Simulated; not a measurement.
Input (PBE0/def2-QZVPP): A basis named .json is the Basis Set Exchange file of that set.

Input:
```yaml
crystal:
  periodic: [false, false, false]
  atoms:
    - {symbol: C, position_ang: [0.90001168, -0.66433439, 0.02335932]}
    - {symbol: C, position_ang: [2.36193785, -0.21789905, 0.03889303]}
    - {symbol: C, position_ang: [-0.02985148, 0.48153405, -0.11870900]}
    - {symbol: H, position_ang: [0.66048486, -1.21536743, 0.93914298]}
    - {symbol: H, position_ang: [0.74173108, -1.38036463, -0.79710809]}
    - {symbol: H, position_ang: [3.02621892, -1.07787422, 0.13048143]}
    - {symbol: Cl, position_ang: [-1.72048215, 0.22932973, 0.03836588]}
    - {symbol: H, position_ang: [2.62212239, 0.30829953, -0.88178346]}
    - {symbol: H, position_ang: [2.55810446, 0.45311887, 0.87669814]}
    - {symbol: H, position_ang: [0.24694646, 1.41777863, -0.58091097]}
basis:
  gaussian:
    orbitals: def2-QZVPP.json
hamiltonian:
  xc: {name: PBE0}
magnetization: {spin_polarized: true, initial_magnetization: 1}
```

Output:

```
WARN dft: RAYON_NUM_THREADS=4 ignored (pool sized by the plan → 4); use --threads N
Functional definition: PBE0
integrals: 0.46 GiB planned
1263 factors; their error is unknown
mean field: 4.65 GiB planned
mean field evaluation 1: about -15714.1235 eV, gradient 4.6e1 eV
mean field evaluation 2: about -15704.8502 eV, gradient 6.1e1 eV
mean field evaluation 4: about -15724.2367 eV, gradient 3.6e0 eV
mean field evaluation 8: about -15724.2957 eV, gradient 1.1e-1 eV
mean field evaluation 16: about -15724.3080 eV, gradient 8.4e-4 eV
mean field -15724.30795621 eV, -577.8576590718 hartree, gradient 3.3e-5 eV, S^2 0.755818; 0 other end points of the search recorded, 0 dependent functions left out
reference -15724.30799235 eV, -577.8576604000 hartree; 21, 20 occupied and 400, 401 virtual orbitals, 1263 factors
Total energy: -15724.30799235 eV, -577.8576604000 hartree
```
